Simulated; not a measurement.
Two spin states of SiH, each at its own minimum; 2S+1 = 2, 4 were tried, and the measured ground state has 2.

Each state is the lowest solution found for its spin in def2 and cc sets.

Correlated levels freeze the cores.

Programs: an electronic-structure code.

PBE/def2-TZVPP gives 155.1 kJ/mol for the energy of the multiplicity-4 state above the multiplicity-2 state.

Question: How do the other levels lie against it? Give each less PBE: PBE0/def2-TZVPP, wB97X-V/def2-TZVPP, CCSD(T)/def2-TZVPP.

Answer: PBE0/def2-TZVPP -3.9; wB97X-V/def2-TZVPP 29.4; CCSD(T)/def2-TZVPP 4.1 kJ/mol. 2 of 3 lie above PBE; the widest gap is to wB97X-V/def2-TZVPP.
